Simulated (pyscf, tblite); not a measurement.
## Routes from `[O]=[CH][OH]` + `[OH]` [doublet]

Candidate steps break at most two bonds and form at most two. Each was searched with GFN2-xTB (tblite) first. Optimised with ωB97X-D3(BJ)/def2-SVP in PySCF. Energies: ωB97M-D3(BJ)/def2-TZVP, eV, from the separated reactants, doublet surface; ΔG‡ with ideal gas, 1 atm, RRHO with modes under 100 cm⁻¹ raised to 100, one conformer, R ln 2 for chiral ones without a mode under 150 cm⁻¹.

```csv
products,type,ΔE‡,ΔE,ΔG‡ 298 K,ΔG‡ 900 K,ν‡ (cm⁻¹)
•O–CH=O + H₂O,hydrogen abstraction,-0.04,-0.12,0.33,1.19,1534i
OH• + O=CH–OH,hydrogen exchange between C and OH,1.09,0.00,1.58,2.49,506i
```

Row 1: On the reactant side the descent ends in a complex of formic acid and OH, 0.40 eV under the separated species and 0.35 eV under the saddle at ωB97X-D3(BJ)/def2-TZVP. On the product side the descent ends in a complex, 0.26 eV under the separated species and 0.35 eV under the saddle at ωB97X-D3(BJ)/def2-TZVP. Row 2: The products are the reactants with two hydrogens swapped; the saddle resembles H₂O beside HOCO, and no C–O bond breaks. On the reactant side the descent ends in a complex, 0.26 eV under the separated species and 1.34 eV under the saddle at ωB97X-D3(BJ)/def2-TZVP. On the product side the descent ends in a complex (not fully relaxed), 0.26 eV under the separated species and 1.34 eV under the saddle at ωB97X-D3(BJ)/def2-TZVP. 

Candidates for which no direct saddle was found, with how the search ended (this doesn't prove that none exists):
- •O–CH(OH)–OH: search ended on a saddle between other species
- O=C•–OH + H₂O: no maximum along the driven path
- OH + CO + H₂O: saddle search did not converge
- O + HO–CH•–OH: search ended on a saddle between other species

Plain bond fissions and candidates not yet searched are not listed, and one of them may be faster. Each barrier is that of the saddle found; lower ones may exist. Left out: orbital degeneracy and the spin-orbit lowering of OH.
